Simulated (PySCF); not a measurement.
Isomers of C5H4O.

All values: PBE0/pcSseg-1 (PySCF) at PBE0-D3(BJ)/def2-SVP geometries, gas phase, one conformer each.

**Question.** Rank by LUMO energy, lowest first.
A. `O=C1C=CC=C1` (cyclopentadienone)
B. `C(=C=O)C#CC`
C. `[CH:1]#[C:2]/[CH:3]=[CH:4]\[CH:5]=[O:6]` with C3–C4–C5–O6 180°
D. `[CH2:1]=[CH:2][c:3]1[cH:4][c:5]1=[O:6]` with C1–C2–C3–C4 180°

**Answer.** A (-2.96 eV), C (-2.51 eV), D (-2.01 eV), B (-1.31 eV).

**Question.** Rank by the lowest IAO charge on any atom, lowest value first.
A. cyclopentadienone (`O=C1C=CC=C1`)
B. `[CH2:1]=[CH:2][c:3]1[cH:4][c:5]1=[O:6]` with C1–C2–C3–C4 180°
C. `CC#CC=C=O`
D. `[CH:1]#[C:2][CH2:3][CH:4]=[C:5]=[O:6]` with C2–C3–C4–C5 112°

**Answer.** B (-0.451 e), C (-0.425 e), D (-0.375 e), A (-0.358 e).

**Question.** Rank by the highest Hirshfeld charge on any atom, lowest value first.
A. `[CH2:1]=[CH:2][c:3]1[cH:4][c:5]1=[O:6]` with C1–C2–C3–C4 180°
B. `[CH:1]#[C:2][CH2:3][CH:4]=[C:5]=[O:6]` with C2–C3–C4–C5 112°
C. cyclopentadienone (`O=C1C=CC=C1`)
D. `CC#CC=C=O`

**Answer.** A (+0.115 e), C (+0.152 e), B (+0.198 e), D (+0.224 e).

All values together:

```csv
SMILES,μ (D),HOMO (eV),LUMO (eV),lowest IAO charge (e),highest IAO charge (e),lowest Hirshfeld charge (e),highest Hirshfeld charge (e)
C=Cc1cc1=O,4.40,-6.81,-2.01,-0.451 (O),+0.373 (C),-0.288 (O),+0.115 (C)
CC#CC=C=O,1.32,-6.31,-1.31,-0.425 (C),+0.469 (C),-0.130 (O),+0.224 (C)
C#CCC=C=O,1.37,-6.94,-1.19,-0.375 (C),+0.439 (C),-0.150 (O),+0.198 (C)
C=C=C=CC=O,4.07,-7.52,-2.85,-0.386 (O),+0.253 (C),-0.228 (O),+0.116 (C)
O=C1C=CC=C1,3.13,-7.24,-2.96,-0.358 (O),+0.373 (C),-0.212 (O),+0.152 (C)
C#C/C=C\C=O,3.29,-7.53,-2.51,-0.383 (O),+0.246 (C),-0.226 (O),+0.116 (C)
```

Conformers: `[CH2:1]=[CH:2][c:3]1[cH:4][c:5]1=[O:6]` with C1–C2–C3–C4 180°; `[CH:1]#[C:2][CH2:3][CH:4]=[C:5]=[O:6]` with C2–C3–C4–C5 112°; `[CH2:1]=[C:2]=[C:3]=[CH:4][CH:5]=[O:6]` with C3–C4–C5–O6 180°; `[CH:1]#[C:2]/[CH:3]=[CH:4]\[CH:5]=[O:6]` with C3–C4–C5–O6 180°.

Timing: 6 timed runs behind this (PBE0/pcSseg-1 NMR shielding; inputs of 10 atoms) took 6.8 to 14 s of wall time each (median 8.1 s), on one thread (processor not recorded).
